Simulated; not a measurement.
Isolated molecules relaxed with PBE0-D4/def2-TZVP; ΔE leaves out vibrations. CCSD(T)/CBS is the MP2 limit (def2-TZVPP, def2-QZVPP) plus CCSD(T) − MP2 in def2-TZVPP, frozen cores. Functionals use def2-TZVPP. One conformer a species, not always the lowest.

Reaction (isomerisation): `CC(C)(Cl)Cl` → `CCC(Cl)Cl`

`CC(C)(Cl)Cl`:

Cartesian coordinates in Å:
```
C -0.401 -1.187 0.344
C -0.417 0.302 0.095
C 0.884 0.836 -0.454
Cl -1.730 0.678 -1.069
Cl -0.780 1.141 1.638
H 0.383 -1.426 1.064
H -0.199 -1.710 -0.593
H -1.359 -1.522 0.738
H 1.689 0.629 0.254
H 0.822 1.911 -0.616
H 1.107 0.346 -1.403
```

`CCC(Cl)Cl`:

```xyz
11

C    -0.739   -0.882   -0.632
C     0.116    0.366   -0.526
C     0.651    0.668    0.856
Cl    1.723   -0.625    1.444
Cl   -0.661    0.959    2.022
H    -1.620   -0.812    0.008
H    -0.176   -1.770   -0.342
H    -1.077   -1.016   -1.661
H    -0.453    1.246   -0.840
H     0.984    0.292   -1.188
H     1.253    1.573    0.858
```

```tsv
level	ΔE (kcal/mol)
PBE-D4	2.9
PBE0	2.7
CAM-B3LYP	2.9
SCS-MP2/def2-TZVPP	3.9
```

Q: What does CCSD(T)/CBS give? (Estimate.)

A: The calculation gave: +3.8 kcal/mol. The listed levels differ from it by -0.9, -1.1, -0.9, 0.1 kcal/mol.

Largest T1 diagnostic among the species: 0.009.

Leaving LDA and LC-ωPBE aside and taking each functional with its dispersion term where it has one, the values, not all of them listed here, spread over 0.9 kcal/mol, from HSE06-D4 to B97M-V. LDA lies +0.8 kcal/mol from PBE without D4. In def2-TZVPP, CCSD(T) changes the Hartree–Fock value by +1.0 kcal/mol (the triples alone add +0.3 kcal/mol) and MP2 changes it by +1.7 kcal/mol.

CCSD(T)/CBS has its own doubt, a few kJ/mol and more with outer-core shells, so smaller differences from it don't rank the levels.

Wall times of runs on species here (11 atoms): PBE-D4/def2-TZVPP single point (2 runs), 2.6 to 3 s each; LC-wPBE/def2-TZVPP single point (2 runs), 2.7 to 2.9 s each; B97M-V/def2-TZVPP single point (2 runs), 10 to 11 s each; PBE0-D4/def2-TZVP relaxation (2 runs), 20 to 25 s each; PBE0-D4/def2-TZVP vibrational analysis (2 runs), 2.7 to 2.9 min each; CCSD(T)/def2-TZVPP single point (2 runs), 2.6 to 3.1 min each. They ran on 4 threads of Arm Neoverse V1. The hosts were shared, so the times are rough. The program was a development build.
